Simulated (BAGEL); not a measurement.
# SiNH3 (SMILES N[SiH]): a chain of runs

We compute a single-point energy (HF/6-31+G*), then a structure relaxation (CASSCF(2,2)/6-31+G*) of SiNH3. 

Program for the calculation: BAGEL 1.2.2.

**1. The structure to begin with**

The species is SiNH3 (5 atoms), meant as a singlet with charge 0. As SMILES, `N[SiH]`. Geometry: a rough force-field guess. This is one conformer, not always the lowest.

Bond lengths: N1–Si2 1.716 Å, N1–H3 0.966 Å, N1–H4 1.010 Å, Si2–H5 1.492 Å. Angles: N1–Si2–H5 105.0°, Si2–N1–H3 112.4°, Si2–N1–H4 104.7°, H3–N1–H4 101.3°.

**2. The energy at HF/6-31+G(d) (density fitting with svp-jkfit, spherical functions) (run 1)**

File input.json:

```json
{ "bagel" : [

{
  "title" : "molecule",
  "basis" : "6-31+gs.json",
  "df_basis" : "svp-jkfit",
  "angstrom" : true,
  "geometry" : [
    { "atom" : "N", "xyz" : [   -0.207400,   -0.666700,    0.428900 ] },
    { "atom" : "Si", "xyz" : [    0.473700,    0.900100,    0.594300 ] },
    { "atom" : "H", "xyz" : [    0.272500,   -1.210500,   -0.208600 ] },
    { "atom" : "H", "xyz" : [   -1.080500,   -0.515900,   -0.056700 ] },
    { "atom" : "H", "xyz" : [    0.591600,    1.419300,   -0.799300 ] }
  ]
},
{ "title" : "hf", "charge" : 0 },
{ "title" : "print", "file" : "orbitals.molden", "orbitals" : true }

]}
```

The basis set 6-31+G* is read from a file made from the Basis Set Exchange's data (not shown).

On the command line:

```
$ BAGEL_NUM_THREADS=1 BAGEL input.json > input.out
```

Log:

```text
* using 1 threads per process

  ===============================================================
  ===============================================================

  *** Geometry ***

  { "atom" : "N", "xyz" : [     -0.391929,     -1.259880,      0.810504 ] },
  { "atom" : "Si", "xyz" : [      0.895163,      1.700942,      1.123064 ] },
  { "atom" : "H", "xyz" : [      0.514950,     -2.287513,     -0.394197 ] },
  { "atom" : "H", "xyz" : [     -2.041849,     -0.974910,     -0.107147 ] },
  { "atom" : "H", "xyz" : [      1.117962,      2.682088,     -1.510458 ] },

  Number of auxiliary basis functions:      259

  Since a DF basis is specified, we compute 2- and 3-index integrals:
    o Being stored without compression. Storage requirement is 0.004 GB

  Number of basis functions:       46
  Number of electrons      :       24

    * METHOD: MOLECULE                             0.06

  *** RHF ***

  === Nuclear Repulsion ===
    51.5086973745

      * DIIS with orbital gradients will be used.

  === RHF iteration (6-31+gs.json) ===
      0       -344.90327418          0.03055558           0.01
      1       -344.99512901          0.01985467           0.01
      2       -345.04294030          0.00198574           0.01
      3       -345.04413167          0.00034683           0.01
      4       -345.04419219          0.00010816           0.01
      5       -345.04419944          0.00002747           0.01
      6       -345.04419987          0.00000765           0.01
      7       -345.04419991          0.00000165           0.01
      8       -345.04419991          0.00000074           0.01
      9       -345.04419991          0.00000034           0.01
     10       -345.04419991          0.00000017           0.01
     11       -345.04419991          0.00000006           0.01
     12       -345.04419991          0.00000002           0.01
     13       -345.04419991          0.00000000           0.01
    * SCF iteration converged.

    * Permanent dipole moment:
           (    0.168740,     0.231902,     0.956086) a.u.

    * METHOD: HF                                   0.15

    * METHOD: PRINT                                0.01

  ===============================================================
```

Run time: 0.34 s. Hardware: 1 thread of Arm Neoverse V1, shared host.

**3. A structure relaxation at CASSCF(2,2)/6-31+G(d) (density fitting with svp-jkfit, spherical functions, 2 states averaged) (run 2)**

File calc.json:

```json
{ "bagel" : [

{
  "title" : "molecule",
  "basis" : "6-31+gs.json",
  "df_basis" : "svp-jkfit",
  "angstrom" : "true",
  "geometry" : [
    { "atom" : "N", "xyz" : [   -0.207400,   -0.666700,    0.428900 ] },
    { "atom" : "Si", "xyz" : [    0.473700,    0.900100,    0.594300 ] },
    { "atom" : "H", "xyz" : [    0.272500,   -1.210500,   -0.208600 ] },
    { "atom" : "H", "xyz" : [   -1.080500,   -0.515900,   -0.056700 ] },
    { "atom" : "H", "xyz" : [    0.591600,    1.419300,   -0.799300 ] }
  ]
},
{
  "title" : "hf"
},
{
  "title" : "optimize",
  "opttype" : "energy",
  "target" : 0,
  "maxiter" : 40,
  "method" : [
    {
      "title" : "casscf",
      "nstate" : 2,
      "nact" : 2,
      "nclosed" : 11,
      "nspin" : 0,
      "active" : [7, 24],
      "maxiter" : 200,
      "natocc" : "true"
    }
  ]
}

]}
```

The basis set 6-31+G* is read from a file made from the Basis Set Exchange's data (not shown).

On the command line:

```
$ BAGEL_NUM_THREADS=1 BAGEL calc.json > calc.out
```

Log:

```text
* using 1 threads per process

  ===============================================================
  ===============================================================

  *** Geometry ***

  { "atom" : "N", "xyz" : [     -0.391929,     -1.259880,      0.810504 ] },
  { "atom" : "Si", "xyz" : [      0.895163,      1.700942,      1.123064 ] },
  { "atom" : "H", "xyz" : [      0.514950,     -2.287513,     -0.394197 ] },
  { "atom" : "H", "xyz" : [     -2.041849,     -0.974910,     -0.107147 ] },
  { "atom" : "H", "xyz" : [      1.117962,      2.682088,     -1.510458 ] },

  Number of auxiliary basis functions:      259

  Since a DF basis is specified, we compute 2- and 3-index integrals:
    o Being stored without compression. Storage requirement is 0.004 GB

  Number of basis functions:       46
  Number of electrons      :       24

    * METHOD: MOLECULE                             0.06

  *** RHF ***

  === Nuclear Repulsion ===
    51.5086973745

      * DIIS with orbital gradients will be used.

  === RHF iteration (6-31+gs.json) ===
      0       -344.90327418          0.03055558           0.01
      1       -344.99512901          0.01985467           0.01
      2       -345.04294030          0.00198574           0.01
      3       -345.04413167          0.00034683           0.01
      4       -345.04419219          0.00010816           0.01
      5       -345.04419944          0.00002747           0.01
      6       -345.04419987          0.00000765           0.01
      7       -345.04419991          0.00000165           0.01
      8       -345.04419991          0.00000074           0.01
      9       -345.04419991          0.00000034           0.01
     10       -345.04419991          0.00000017           0.01
     11       -345.04419991          0.00000006           0.01
     12       -345.04419991          0.00000002           0.01
     13       -345.04419991          0.00000000           0.01
    * SCF iteration converged.

    * Permanent dipole moment:
           (    0.168740,     0.231902,     0.956086) a.u.

    * METHOD: HF                                   0.15

    o Connectivitiy analysis
       bond:       0     1     bond length    3.2436 bohr
       bond:       0     2     bond length    1.8248 bohr
       bond:       0     3     bond length    1.9093 bohr
       bond:       1     4     bond length    2.8192 bohr
      Nonredundant internal coordinate generated (dim = 9)
    * Use approximate Hessian for optimization
  ---------------------------
      CASSCF calculation
  ---------------------------

    ==== Active orbitals : =====
         Orbital 7
         Orbital 24
    ============================

    * nstate   :      2
    * nclosed  :     11
    * nact     :      2
    * nvirt    :     33
  === CASSCF iteration (6-31+gs.json) ===

    * Using the second-order algorithm

      0  0      -345.04437899     1.81e-02      0.00
      0  1      -343.85433346     0.00e+00      0.00

      1  0      -345.03801587     4.50e-03      0.07
      1  1      -343.88665607     0.00e+00      0.07

      2  0      -345.03481266     1.21e-02      0.07
      2  1      -344.00186474     0.00e+00      0.07

      3  0      -345.03183521     1.55e-02      0.05
      3  1      -344.54250541     0.00e+00      0.05

      4  0      -345.03698885     8.10e-03      0.05
      4  1      -344.59074971     0.00e+00      0.05

      5  0      -345.03732060     5.65e-03      0.05
      5  1      -344.61928185     0.00e+00      0.05

      6  0      -345.03718414     4.05e-03      0.05
      6  1      -344.64001042     0.00e+00      0.05

      7  0      -345.03681623     3.47e-03      0.05
      7  1      -344.66076766     0.00e+00      0.05

      8  0      -345.03587296     3.93e-03      0.05
      8  1      -344.69931596     0.00e+00      0.05

      9  0      -345.02891034     4.17e-03      0.05
      9  1      -344.85224914     0.00e+00      0.05

     10  0      -345.03429535     1.15e-02      0.04
     10  1      -344.93651045     0.00e+00      0.04

     11  0      -345.04442161     4.30e-03      0.04
     11  1      -344.95121045     0.00e+00      0.04

[... 99 further lines ...]
  * Gradient computed with                              0.67

  === Convergence status ===

                         Maximum     Tolerance   Converged?
  * Gradient            0.032514      0.000300           No
  * Displacement        0.066456      0.001200           No
  * Energy change    -345.046232      0.000001           No

  *** Geometry optimization started ***
     iter         energy               grad rms       time

      1       -345.04623232          0.01995682        1.53
      2       -345.05156401          0.00873078        1.16
      3       -345.05355054          0.00528463        1.16
      4       -345.05632241          0.01012972        1.17
      5       -345.05232724          0.01251164        1.13
      6       -345.02325414          0.04262703        1.06
      7       -345.04985378          0.02065878        1.16
      8       -345.05790520          0.01283570        1.17
      9       -345.05697461          0.01347578        1.40
     10       -345.05907722          0.03129813        1.07
     11       -345.05491123          0.04547209        1.20
     12       -345.07307860          0.01593898        1.12
     13       -345.07717124          0.02201388        1.15
     14       -345.07224007          0.01112573        0.97
     15       -345.06373090          0.02044902        0.99
     16       -345.06782084          0.01869475        1.02
     17       -345.05463382          0.02755236        0.97
     18       -345.05972160          0.01857032        0.93
     19       -345.06723387          0.01901012        1.02
     20       -345.05914548          0.01877889        0.99
     21       -345.06474699          0.01508824        0.93
     22       -345.06947970          0.03062657        1.13
     23       -345.07543464          0.02171516        1.10
     24       -345.07489908          0.02994082        1.17
     25       -345.08048775          0.01275102        1.19
     26       -345.08206798          0.01230063        1.06
     27       -345.08657890          0.00807067        1.22
     28       -345.07997505          0.00959203        1.00
     29       -345.08960076          0.00983478        1.28
     30       -345.09078060          0.00328798        1.10
     31       -345.08650824          0.01866786        1.16
     32       -345.09078762          0.00466955        1.14
     33       -345.08203503          0.00465188        1.00
     34       -345.09066835          0.00450247        1.20
     35       -345.08197705          0.00424974        1.00
     36       -345.08282073          0.00403282        0.96
     37       -345.09065787          0.00462926        1.03
     38       -345.08213160          0.00348691        1.00
     39       -345.08282314          0.00433544        0.96

  *** Geometry ***

  { "atom" : "N", "xyz" : [     -0.364765,     -1.195317,      0.810406 ] },
  { "atom" : "Si", "xyz" : [      0.909438,      1.770566,      1.007874 ] },
  { "atom" : "H", "xyz" : [     -0.833390,     -2.038650,     -0.831017 ] },
  { "atom" : "H", "xyz" : [     -1.158245,     -2.093450,      2.275798 ] },
  { "atom" : "H", "xyz" : [      1.192703,      2.125094,     -1.843241 ] },

    * METHOD: OPTIMIZE                            42.98

  ===============================================================
```

It took 44 s on 1 thread of Arm Neoverse V1, shared host.

No converged result was reached.

**4. Results**

```
                        quantity                      value
 run 1, HF/6-31+G*: total energy              -345.04420 Eh
run 1, HF/6-31+G*: dipole moment                     2.54 D
  run 1, HF/6-31+G*: HOMO energy                   -8.41 eV
  run 1, HF/6-31+G*: LUMO energy                    0.40 eV
run 1, HF/6-31+G*: HOMO–LUMO gap                    8.81 eV
      run 2, CASSCF(2,2)/6-31+G*  no result (not converged)
```

In words: 1 of the 2 runs did not end normally.
